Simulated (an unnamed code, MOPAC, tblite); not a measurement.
Energy landscape of CH₂, singlet (an excited state: the ground state is a triplet): symmetric bend, bond length relaxed. Scanned: H-C-H angle. Other coordinates (C-H bond length) were minimised at PBE0/def2-TZVP.

GFN2-xTB, 300 K electronic temperature (tblite); PM6, restricted, heats of formation (MOPAC); PM3, restricted, heats of formation (MOPAC); FCI/aug-cc-pVDZ = full CI/aug-cc-pVDZ, frozen core run with the unnamed code.

Energies relative to the lowest point of each profile, in kJ/mol; the last columns give the difference from FCI:

```csv
a / °,GFN2-xTB,PM6,PM3,FCI/aug-cc-pVDZ,GFN2-xTB − FCI/aug-cc-pVDZ,PM6 − FCI/aug-cc-pVDZ,PM3 − FCI/aug-cc-pVDZ
172.39,83.9,60.7,100.4,117.0,-33.1,-56.3,-16.6
165.21,81.1,56.1,94.6,112.8,-31.7,-56.7,-18.2
156.68,74.4,47.4,83.1,102.4,-28.0,-55.0,-19.3
148.54,63.4,36.9,68.4,86.5,-23.1,-49.6,-18.1
138.18,42.8,22.4,46.8,60.9,-18.1,-38.5,-14.1
133.16,31.9,15.7,36.2,47.9,-16.0,-32.2,-11.7
125.13,16.7,6.8,20.7,28.7,-12.0,-21.9,-8.0
115.66,4.3,0.5,6.6,10.8,-6.5,-10.3,-4.3
107.81,0.0,0.0,0.0,1.9,-1.9,-1.9,-1.9
98.19,3.8,6.3,0.7,0.0,3.8,6.3,0.7
90.65,15.1,17.3,9.8,6.5,8.5,10.8,3.3
84.58,30.1,30.3,23.5,17.3,12.8,13.0,6.1
77.18,56.3,51.3,47.4,37.6,18.7,13.7,9.9
66.65,109.9,91.8,92.3,80.6,29.3,11.2,11.7
60,153.6,124.7,125.2,116.5,37.0,8.1,8.6
```

GFN2-xTB is furthest from FCI/aug-cc-pVDZ at 60 (37.0 kJ/mol, above); its mean absolute difference over the points is 18.7 kJ/mol.

PM6 is furthest from FCI/aug-cc-pVDZ at 165.21 (-56.7 kJ/mol, below); its mean absolute difference over the points is 25.7 kJ/mol.

PM3 is furthest from FCI/aug-cc-pVDZ at 156.68 (-19.3 kJ/mol, below); its mean absolute difference over the points is 10.2 kJ/mol.

The scan ran from 180.0 to 60.0; beyond the range shown the relaxed coordinates jump or full CI changes its symmetry label.
